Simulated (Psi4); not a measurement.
# MP2/cc-pVDZ run of C3H6 (propene)

Aim: the vertical singlet–triplet gap of C3H6 (propene) at MP2/cc-pVDZ, from 2 runs. 

The calculation is run with Psi4 1.11.

## Step 1: The system as given

C3H6: 9 atoms, total charge 0, spin state singlet. As SMILES, `C=CC`. Geometry: relaxed at PBE0-D4/def2-TZVP.

Bond lengths: C1–C2 1.325 Å, C2–C3 1.490 Å, C1–H4 1.086 Å, C1–H5 1.084 Å, C2–H6 1.088 Å, C3–H7 1.095 Å, C3–H8 1.095 Å, C3–H9 1.092 Å. Some angles: C1–C2–C3 125.1°, C1–C2–H6 118.7°, C3–C2–H6 116.2°, C2–C1–H4 121.4°, C2–C1–H5 121.6°, C2–C3–H7 111.0°, C2–C3–H8 111.0°, C2–C3–H9 111.5°, H4–C1–H5 117.0°, H7–C3–H8 106.6°.

## Step 2: The energy at MP2/cc-pVDZ

Contents of job.json:

```json
{
 "schema_name": "qcschema_input",
 "schema_version": 1,
 "molecule": {
  "schema_name": "qcschema_molecule",
  "schema_version": 2,
  "symbols": ["C", "C", "C", "H", "H", "H", "H", "H", "H"],
  "geometry": [-2.13425669, 1.04709725, -1.0964191, 0.29782084, 0.50323407, -0.84546347, 1.40765699, -1.02725512, 1.24041623, -3.52396128, 0.38304749, 0.25964837, -2.82608542, 2.1728071, -2.66111233, 1.61949529, 1.21225931, -2.25312046, 2.38407848, -2.69342665, 0.49945461, 2.81644782, 0.06311685, 2.29185984, -0.041385, -1.66125824, 2.56492527],
  "molecular_charge": 0,
  "molecular_multiplicity": 1,
  "fix_symmetry": "c1"
 },
 "driver": "energy",
 "model": {
  "method": "mp2",
  "basis": "cc-pVDZ"
 },
 "keywords": {
  "puream": true,
  "e_convergence": 1e-09,
  "d_convergence": 1e-08,
  "scf_type": "pk",
  "num_frozen_docc": 3,
  "mp2_type": "conv"
 }
}
```

Run with:

```bash
$ psi4 --qcschema job.json -n 1 --memory 1600MB
```

stdout (excerpt; [...] marks lines left out):

```text
[...]
  Running in c1 symmetry.
[...]
  Nuclear repulsion =   70.998120808223661
[...]
  Multiplicity = 1
[...]
  Nalpha       = 12
  Nbeta        = 12
[...]
    Number of basis functions: 72
[...]
   @RHF iter   1:  -116.99074381504187   -6.30340e-01   5.01794e-03 DIIS/ADIIS
[...]
   @RHF iter  11:  -117.08234690813200   -1.28040e-11   7.45152e-09 DIIS
[...]
    Orbital Energies [Eh]
    ---------------------
    Doubly Occupied:
       1A    -11.235083     2A    -11.227175     3A    -11.221763
       4A     -1.065870     5A     -0.932380     6A     -0.754284
       7A     -0.636982     8A     -0.581005     9A     -0.564979
      10A     -0.520720    11A     -0.487299    12A     -0.357691
[...]
  @RHF Final Energy:  -117.08234690813200
   => Energetics <=
    Nuclear Repulsion Energy =             70.9981208082236606
    One-Electron Energy =                -296.9904727819499612
    Two-Electron Energy =                 108.9100050655943051
    Total Energy =                       -117.0823469081319956
[...]
 Multipole Moments:
 ------------------------------------------------------------------------------------
     Multipole            Electronic (a.u.)      Nuclear  (a.u.)        Total (a.u.)
 ------------------------------------------------------------------------------------
 L = 1.  Multiply by 2.5417464519 to convert [e a0] to [Debye]
 Dipole X            :         -0.4172845            0.5462822            0.1289978
 Dipole Y            :          0.6138756           -0.6666795           -0.0528039
 Dipole Z            :         -0.8437354            0.8939091            0.0501737
 Magnitude           :                                                    0.1481421
[...]
	SCS-MP2 Total Energy (a.u.)        :  -117.50126615011308
	SOS-MP2 Total Energy (a.u.)        :  -117.46995411969237
	SCSN-MP2 Total Energy (a.u.)       :  -117.24767442875336
[...]
	SOS-PI-MP2 Total Energy (a.u.)     :  -117.53455532161910
[...]
	MP2 Total Energy (a.u.)            :  -117.49928900902778
[...]
```

The result, in JSON:

```text
{
 "driver": "energy",
 "model": {
  "method": "mp2",
  "basis": "cc-pVDZ"
 },
 "success": true,
 "return_result": -117.49928900902778,
 "properties": {
  "calcinfo_nbasis": 72,
  "calcinfo_nmo": 72,
  "calcinfo_nalpha": 12,
  "calcinfo_nbeta": 12,
  "calcinfo_natom": 9,
  "nuclear_repulsion_energy": 70.99812080822366,
  "return_energy": -117.49928900902778,
  "scf_one_electron_energy": -296.99047278194996,
  "scf_two_electron_energy": 108.9100050655943,
  "scf_dipole_moment": [0.12899776907971583, -0.05280387793316044, 0.05017366752847696],
  "scf_total_energy": -117.082346908132,
  "scf_iterations": 11,
  "mp2_same_spin_correlation_energy": -0.0939360912621333,
  "mp2_opposite_spin_correlation_energy": -0.3230060096336439,
  "mp2_singles_energy": 0.0,
  "mp2_doubles_energy": -0.4169421008957772,
  "mp2_correlation_energy": -0.4169421008957812,
  "mp2_total_energy": -117.49928900902778
 }
}
```

It took 5.4 s on 1 thread of Intel Xeon 6975P-C (Granite Rapids), shared host; peak memory 0.3 GiB.

## Step 3: The triplet, same level

Contents of calc.dat:

```
memory 1.6 GB

molecule m {
  0 3
  C     -1.129400     0.554100    -0.580200
  C      0.157600     0.266300    -0.447400
  C      0.744900    -0.543600     0.656400
  H     -1.864800     0.202700     0.137400
  H     -1.495500     1.149800    -1.408200
  H      0.857000     0.641500    -1.192300
  H      1.261600    -1.425300     0.264300
  H      1.490400     0.033400     1.212800
  H     -0.021900    -0.879100     1.357300
  symmetry c1
  no_reorient
  no_com
}

set {
  reference       uhf
  puream          true
  e_convergence   1e-09
  d_convergence   1e-08
  scf_type        pk
  num_frozen_docc 3
  mp2_type        conv
  maxiter         200
}

E, wfn = energy('mp2/cc-pVDZ', return_wfn=True)
```

Run with:

```bash
$ psi4 -i calc.dat -o calc.out -n 1
```

calc.out (excerpt; [...] marks lines left out):

```text
[...]
  Running in c1 symmetry.
[...]
  Nuclear repulsion =   70.998120861376321
[...]
  Multiplicity = 3
[...]
  Nalpha       = 13
  Nbeta        = 11
[...]
    Number of basis functions: 72
[...]
   @UHF iter   1:  -116.82715296367529   -4.66749e-01   5.13455e-03 DIIS/ADIIS
[...]
   @UHF iter  15:  -116.95152449644448   -9.66338e-13   3.68593e-09 DIIS
[...]
   @S^2 Observed:                2.020705104E+00
[...]
    Orbital Energies [Eh]
    ---------------------
    Alpha Occupied:
       1A    -11.222945     2A    -11.222433     3A    -11.216365
       4A     -1.109725     5A     -0.948747     6A     -0.782740
       7A     -0.647774     8A     -0.595367     9A     -0.588358
      10A     -0.524718    11A     -0.485811    12A     -0.485773
      13A     -0.223546
    Alpha Virtual:
      14A      0.192873    15A      0.218998    16A      0.229238
      17A      0.267096    18A      0.271532    19A      0.291893
      20A      0.398782    21A      0.510107    22A      0.577032
      23A      0.603841    24A      0.612421    25A      0.686936
[...]
  @UHF Final Energy:  -116.95152449644448
   => Energetics <=
    Nuclear Repulsion Energy =             70.9981208613763215
    One-Electron Energy =                -296.8408392119048358
    Two-Electron Energy =                 108.8911938540840367
    Total Energy =                       -116.9515244964444776
  UHF NO Occupations:
  HONO-2 :   11  A 1.9957268
  HONO-1 :   12  A 1.0000000
[...]
 Multipole Moments:
 ------------------------------------------------------------------------------------
     Multipole            Electronic (a.u.)      Nuclear  (a.u.)        Total (a.u.)
 ------------------------------------------------------------------------------------
 L = 1.  Multiply by 2.5417464519 to convert [e a0] to [Debye]
 Dipole X            :          2.2014364           -2.1440833            0.0573531
 Dipole Y            :         -2.6354299            2.6150030           -0.0204269
 Dipole Z            :          3.5247817           -3.5071427            0.0176390
 Magnitude           :                                                    0.0633859
[...]
	SCS-MP2 Total Energy (a.u.)        :  -117.32502793391971
	SOS-MP2 Total Energy (a.u.)        :  -117.32572216467665
	SCSN-MP2 Total Energy (a.u.)       :  -117.09984078022217
[...]
	SOS-PI-MP2 Total Energy (a.u.)     :  -117.35450660069451
[...]
	MP2 Total Energy (a.u.)            :  -117.32363947240584
[...]
```

It took 6 s on 1 thread of Intel Xeon 6975P-C (Granite Rapids), shared host; peak memory 0.32 GiB.

## Step 4: Results

Level: MP2/cc-pVDZ, 3 core orbitals frozen.

| quantity | value |
| --- | --- |
| singlet: total energy | -117.49929 Eh |
| singlet: HOMO energy (Hartree–Fock orbitals) | -9.73 eV |
| singlet: LUMO energy (Hartree–Fock orbitals) | 4.91 eV |
| singlet: HOMO–LUMO gap (Hartree–Fock orbitals) | 14.64 eV |
| singlet: correlation energy (3 core orbitals frozen) | -416.9 mEh |
| triplet: total energy | -117.32364 Eh |
| triplet: HOMO energy (Hartree–Fock orbitals) (highest over α and β) | -6.08 eV |
| triplet: LUMO energy (Hartree–Fock orbitals) (lowest over α and β) | 1.61 eV |
| triplet: correlation energy (3 core orbitals frozen) | -372.1 mEh |
| triplet: ⟨S²⟩ | 2.021 |
| vertical energy of the triplet above the singlet | 4.780 eV |

At this shape the triplet lies 4.78 eV (110 kcal/mol) above the singlet.
